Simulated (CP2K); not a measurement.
# AM1 run of Li2 (lithium dimer)

What is the vertical ionisation energy of Li2 (lithium dimer) at AM1? 

The calculation is run with CP2K 2026.2.

## (1) The molecule

Li2: 2 atoms, total charge 0, spin state singlet. SMILES: `[Li][Li]`. Geometry: the measured bond length.

Bond lengths: Li1–Li2 2.673 Å.

## (2) A single-point energy at AM1

molecule.pdb

```
HETATM    1 Li   MOL A   1       0.000   0.000   0.000  1.00  0.00          LI
HETATM    2 Li   MOL A   1       0.000   0.000   2.673  1.00  0.00          LI
END
```

calc.inp

```
&FORCE_EVAL
  METHOD QUICKSTEP
  &DFT
    &QS
      METHOD AM1
      EPS_DEFAULT 1.0E-10
      &SE
        &COULOMB
          CUTOFF [angstrom] 50
          RC_RANGE [angstrom] 0
        &END COULOMB
        &EXCHANGE
          CUTOFF [angstrom] 50
          RC_RANGE [angstrom] 0
        &END EXCHANGE
      &END SE
    &END QS
    &POISSON
      PERIODIC NONE
      POISSON_SOLVER ANALYTIC
    &END POISSON
    ! SCF settings
    &SCF
      SCF_GUESS ATOMIC
      EPS_SCF 1.0E-07
      MAX_SCF 150
      ADDED_MOS 8
      &DIAGONALIZATION
        ALGORITHM STANDARD
      &END DIAGONALIZATION
      &MIXING
        METHOD DIRECT_P_MIXING
        ALPHA 0.4
      &END MIXING
    &END SCF
    ! extra output
    &PRINT
      &MOMENTS
        PERIODIC F
        REFERENCE COM
        MAX_MOMENT 1
      &END MOMENTS
      &MO ON
        ENERGIES T
        OCCUPATION_NUMBERS T
        NDIGITS 6
        &EACH
          QS_SCF 0
        &END EACH
        ADD_LAST NUMERIC
      &END MO
      &HIRSHFELD OFF
      &END HIRSHFELD
    &END PRINT
  &END DFT
  ! atoms, cell and kinds
  &SUBSYS
    &CELL
      ABC 12 12 14.7
      PERIODIC NONE
    &END CELL
    &TOPOLOGY
      COORD_FILE_NAME molecule.pdb
      COORD_FILE_FORMAT PDB
      CONN_FILE_FORMAT OFF
      &CENTER_COORDINATES
      &END CENTER_COORDINATES
    &END TOPOLOGY
  &END SUBSYS
&END FORCE_EVAL
&GLOBAL
  PROJECT calc
  RUN_TYPE ENERGY
  PRINT_LEVEL MEDIUM
&END GLOBAL
```

On the command line:

```bash
$ OMP_NUM_THREADS=1 cp2k.psmp -i calc.inp -o calc.out
```

Standard output:

```text
CP2K| version string:                                       CP2K version 2026.2
[...]
 GLOBAL| Method name                                                        CP2K
[...]
 GLOBAL| Run type                                                         ENERGY
[...]
 *** WARNING in qs_environment.F:2210 :: More added MOs requested than     ***
 *** available. The full set of unoccupied MOs will be used. Use           ***
 *** 'ADDED_MOS -1' to always use all available MOs and to get rid of this ***
[...]
                             - Atoms:                                          2
[...]
                             - Spherical basis functions:                      8
[...]
 Number of electrons:                                                          2
[...]
     1 P_Mix/Diag. 0.40E+00    0.0     0.90013278        -0.0784414682 -7.84E-02
[...]
    14 DIIS/Diag.  0.13E-07    0.0     0.00000008        -0.3978294598 -2.28E-12
  *** SCF run converged in    14 steps ***
  Core-core repulsion energy [eV]:                              4.64129963078024
  Core Hamiltonian energy [eV]:                               -11.83292465129310
  Two-electron integral energy [eV]:                           -7.26773024039747
  Electronic energy [eV]:                                     -15.46678977149183
  Total energy [eV]:                                          -10.82549014071160
  Atomic reference energy [eV]:                                13.58723022373748
  Heat of formation [kcal/mol]:                                63.68724432981953
[...]
 SE_DIPOLE| Moment [Debye]          0.00000000       0.00000000       0.00000000
 SE_DIPOLE| Derivative [a.u.]       0.00000000       0.00000000       0.00000000
 ENERGY| Total FORCE_EVAL ( QS ) energy [hartree]             -0.397829459823790
[...]
```

It took 0.87 s on 1 thread of Intel Xeon Platinum 8375C at 2.90GHz (Ice Lake), shared host; peak memory 0.19 GiB.

## (3) The doublet cation, same level

molecule.pdb is that of step 2.

calc.inp: that of step 2 with these lines changed.

```diff
@@ -1 +1,7 @@
+&GLOBAL
+  PROJECT calc
+  RUN_TYPE ENERGY
+  PRINT_LEVEL MEDIUM
+&END GLOBAL
+
 &FORCE_EVAL
@@ -3,2 +9,5 @@
   &DFT
+    CHARGE 1
+    MULTIPLICITY 2
+    UNRESTRICTED_KOHN_SHAM T
     &QS
@@ -21,3 +30,2 @@
     &END POISSON
-    ! SCF settings
     &SCF
@@ -35,3 +43,2 @@
     &END SCF
-    ! extra output
     &PRINT
@@ -55,3 +62,2 @@
   &END DFT
-  ! atoms, cell and kinds
   &SUBSYS
@@ -70,6 +76 @@
 &END FORCE_EVAL
-&GLOBAL
-  PROJECT calc
-  RUN_TYPE ENERGY
-  PRINT_LEVEL MEDIUM
-&END GLOBAL
```

On the command line:

```bash
$ OMP_NUM_THREADS=1 cp2k.psmp calc.inp > calc.out
```

Standard output:

```text
CP2K| version string:                                       CP2K version 2026.2
[...]
 GLOBAL| Method name                                                        CP2K
[...]
 GLOBAL| Run type                                                         ENERGY
[...]
 *** WARNING in qs_environment.F:2210 :: More added MOs requested than     ***
 *** available. The full set of unoccupied MOs will be used. Use           ***
 *** 'ADDED_MOS -1' to always use all available MOs and to get rid of this ***
[...]
                             - Atoms:                                          2
[...]
                             - Spherical basis functions:                      8
[...]
 Number of electrons:                                                          1
[...]
     1 P_Mix/Diag. 0.40E+00    0.0     0.41364073         0.0484567575  4.85E-02
[...]
    10 DIIS/Diag.  0.32E-16    0.0     3.8858E-16        -0.2346976745 -7.25E-08
  *** SCF run converged in    10 steps ***
  Core-core repulsion energy [eV]:                              4.64129963078024
  Core Hamiltonian energy [eV]:                                -5.82090214031017
  Two-electron integral energy [eV]:                          -10.41369200409050
  Electronic energy [eV]:                                     -11.02774814235542
  Total energy [eV]:                                           -6.38644851157518
  Atomic reference energy [eV]:                                13.58723022373748
  Heat of formation [kcal/mol]:                               166.05398425680841
[...]
 SE_DIPOLE| Moment [Debye]          0.00000000       0.00000000       0.00000000
 SE_DIPOLE| Derivative [a.u.]       0.00000000       0.00000000       0.00000000
 ENERGY| Total FORCE_EVAL ( QS ) energy [hartree]             -0.234697674518910
[...]
```

Wall time 0.91 s (1 thread of Intel Xeon Platinum 8375C at 2.90GHz (Ice Lake), shared host); peak memory 0.19 GiB.

## (4) What came out

At AM1:

| quantity | value |
| --- | --- |
| singlet Li2: total energy | -0.39783 Eh |
| singlet Li2: dipole moment | 0.00 D |
| singlet Li2: HOMO energy | -4.47 eV |
| singlet Li2: LUMO energy | 1.35 eV |
| singlet Li2: HOMO–LUMO gap | 5.81 eV |
| singlet Li2: heat of formation | 63.7 kcal/mol |
| doublet cation: total energy | -0.23470 Eh |
| doublet cation: HOMO energy (highest over α and β) | -11.03 eV |
| doublet cation: LUMO energy (lowest over α and β) | -4.42 eV |
| doublet cation: heat of formation | 166.1 kcal/mol |
| vertical ionisation energy (to the doublet cation) | 4.439 eV |

**Reading.** Removing an electron at fixed nuclei costs 4.44 eV (428 kJ/mol).
